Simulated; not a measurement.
# Reading a saddle point

A first-order saddle point of BSiH5S, closed shell, PBE0-D4/def2-TZVP, with one imaginary mode of 1142i cm⁻¹:

```
8
angstrom
B -1.0587 0.0683 -0.5503
Si 0.8056 -0.2723 0.5109
S -1.5421 1.4966 -1.3841
H -0.1556 0.9963 -0.4909
H -1.5489 -1.0063 -0.3452
H 0.3213 -0.6079 1.8717
H 1.8425 0.7912 0.5789
H 1.3359 -1.4660 -0.1909
```

Basis: def2-TZVPP and def2-QZVPP; cores frozen in the correlated methods. Extrapolation: Hartree–Fock as exp(−7.88 √X), correlation as X^−2.97.

Question: Which contacts change along the imaginary mode, and what lies on either side? (A judgement: the text doesn't fix the answer.)

Answer: By the calculation: The step is BSiH₅S ([SiH3][BH][SH]) → BHS ([BH][S]) + SiH₄, with the molecules in contact on both sides. Shortening one way: Si2–H4; lengthening the same way: B1–Si2, S3–H4.
```json
{"pair": "Si2–H4", "one side (Å)": "3.14", "saddle (Å)": "1.88", "other side (Å)": "1.48"}
{"pair": "B1–Si2", "one side (Å)": "2.00", "saddle (Å)": "2.17", "other side (Å)": "3.74"}
{"pair": "S3–H4", "one side (Å)": "1.35", "saddle (Å)": "1.72", "other side (Å)": "3.66"}
```

Question: Which side is lower, and how far does the saddle lie above each? (An estimate is asked for; the value comes from the calculation.)

Answer: The calculation gives: The side with B1–Si2, S3–H4 short is lower by 8.93 kcal/mol; the saddle lies 46.86 kcal/mol above it and 37.93 kcal/mol above the other (CCSD(T) at an estimated basis limit (MP2 extrapolated from triple and quadruple zeta, plus CCSD(T) − MP2 in triple zeta); electronic energies).

No T1 diagnostic of these runs exceeds 0.021.

Labels in which every atom is bracketed show which atoms are joined, not bond orders.

For scale, one of the runs: CCSD(T)/def2-TZVPP, 185 basis functions, launched by `dft run in.yaml --threads 2 --pin off --events-out ev --progress --plain --max-ram 4352MiB`. Time: 18 s of wall clock on 2 CPU threads of an AMD EPYC 9R14; the host was shared. Peak host memory: 1.7 GiB.
